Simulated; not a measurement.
Input (B2GP-PLYP/def2-TZVPD):

Input:
```yaml
crystal:
  periodic: [false, false, false]
  atoms:
    - {symbol: Cl, position_ang: [-0.00000000, -0.00000000, -0.47382943]}
    - {symbol: O, position_ang: [0.00000000, 0.00000000, 1.00688754]}
basis:
  gaussian:
    orbitals: def2-TZVPD
hamiltonian:
  xc: {name: B2GP-PLYP}
total_charge: 1
magnetization: {spin_polarized: true, initial_magnetization: 2}
correlation: {electrons: outside_noble_gas}
```

End of the output:

```
integrals: 0.04 GiB planned
524 factors; integrals over basis functions are off by at most 7.8e-4 eV
mean field: 0.25 GiB planned
mean field evaluation 1: about -14537.5339 eV, gradient 4.7e1 eV
mean field evaluation 2: about -14537.6957 eV, gradient 4.7e1 eV
mean field evaluation 4: about -14545.7831 eV, gradient 4.1e0 eV
mean field evaluation 8: about -14546.0293 eV, gradient 4.9e-1 eV
mean field evaluation 16: about -14546.0393 eV, gradient 6.5e-4 eV
mean field -14546.03928218 eV, -534.5570839604 hartree, gradient 7.9e-6 eV, S^2 2.033285; 0 other end points of the search recorded, 0 dependent functions left out
6 core orbitals not correlated
reference -14546.03934947 eV, -534.5570864334 hartree; 7, 5 occupied and 73, 75 virtual orbitals, 524 factors
second order -12.21211924 eV of doubles, -0.00000000 eV of singles
Total energy: -14550.43571240 eV, -534.7186497911 hartree
```
